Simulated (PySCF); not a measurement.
Gas-phase reaction: C4H8 (1-butene) + 2 CH3COOH = 4 CH3CHO (ethanal)

Energies from PySCF, thermal terms from the rigid-rotor harmonic-oscillator model, ideal gas at 1 bar. Table values come from the NASA 1993 polynomials. S°(298 K) at PBE0/def2-TZVP differs from the NASA 1993 table for C4H8 (1-butene) (-15 J/mol/K); whether the harmonic model or the table's entry is off was not settled. † marks an energy on the PBE0/def2-TZVP geometry and frequencies; other levels use their own. CCSD(T) freezes the core. 6-31G* has spherical d functions here. All species are closed-shell singlets. B3LYP is the form with VWN-RPA correlation. CCSD(T) isn't extrapolated to the basis-set limit. The harmonic model lacks anharmonicity and excited electronic states, which grow with temperature; levels with a mode under 35 cm⁻¹ are left out. Internal rotation in C4H8 (1-butene), CH3COOH, CH3CHO (ethanal) is treated as a harmonic vibration of one conformer, which makes the entropy rough.

log10 K (1 bar standard state):

```tsv
T (K)	table	B3LYP/6-31G*	BLYP/def2-TZVP†	CCSD(T)/def2-SVP†	HF/def2-TZVP†	M06-2X/def2-TZVP†
500	-11.5	-6.0	-4.8	-9.6	-6.6	-12.2
600	-8.0	-3.4	-2.4	-6.4	-3.9	-8.6
800	-3.7	-0.3	0.4	-2.6	-0.7	-4.2
1200	0.5	2.7	3.2	1.2	2.5	0.1
2000	3.5	5.0	5.3	4.1	4.9	3.5
```
Ten kJ in ΔG° is worth 1.04 decades in K at 500 K and 0.26 at 2000 K.
